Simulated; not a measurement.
Two structures of C$_{3}$H$_{6}$F$_{2}$, closed shell, reached by relaxing down either side of one saddle point (PBE0-D4/def2-TZVP). Energies are electronic, without zero-point energy. Program: an electronic-structure code. Basis: def2-TZVPP and def2-QZVPP. Cores are frozen in the correlated methods. Extrapolation: Hartree–Fock as exp(−7.88 √X), correlation as X^−2.97. First:

F1  (-0.840, -0.006, 1.559)
C2  (0.085, -0.187, 0.539)
C3  (-0.522, -1.070, -0.522)
H4  (0.963, -0.660, 0.992)
C5  (0.475, 1.162, 0.001)
F6  (1.188, 1.875, 0.938)
H7  (1.101, 1.042, -0.889)
H8  (-0.421, 1.735, -0.257)
H9  (-1.373, -0.577, -0.999)
H10  (0.216, -1.315, -1.289)
H11  (-0.872, -2.000, -0.073)
(Å)

Second:

F1  (-1.810, 0.921, 1.523)
C2  (0.623, -0.232, 0.140)
C3  (-0.290, -1.132, -0.621)
H4  (1.169, -0.636, 0.989)
C5  (0.830, 1.036, -0.184)
F6  (1.675, 1.813, 0.497)
H7  (0.363, 1.557, -1.013)
H8  (-0.978, 0.798, 1.121)
H9  (-0.782, -0.605, -1.440)
H10  (0.265, -1.974, -1.041)
H11  (-1.065, -1.546, 0.029)
(Å)

**Question.** Which bonds change from the first to the second?

**Answer.** C₃H₆F₂ (CC(F)CF) → C₃H₅F (CC=CF) + HF; bonds formed: F1–H8; bonds broken: F1–C2, C5–H8.

**Question.** Give the saddle point's structure and its height above each. (Judge from chemistry; the value comes from the calculation.)

**Answer.** The calculation gives: 2.864 eV above the first and 2.418 eV above the second (CCSD(T) at an estimated basis limit (MP2 extrapolated from triple and quadruple zeta, plus CCSD(T) − MP2 in triple zeta)).
F1  (-1.212, 0.414, 1.390)
C2  (0.316, -0.183, 0.327)
C3  (-0.392, -1.124, -0.562)
H4  (0.815, -0.570, 1.208)
C5  (0.585, 1.134, -0.063)
F6  (1.582, 1.796, 0.586)
H7  (0.486, 1.434, -1.102)
H8  (-0.532, 1.211, 0.613)
H9  (-1.009, -0.598, -1.291)
H10  (0.370, -1.695, -1.107)
H11  (-1.010, -1.819, 0.002)
(Å)

T1 diagnostic: at most 0.019.

For scale, one of the runs: CCSD(T)/def2-TZVPP, 239 basis functions (an equivalent command: `dft run in.yaml --threads 4`). The run took 81 s on 4 CPU threads (shared host), with 5.1 GiB of host memory at its peak.
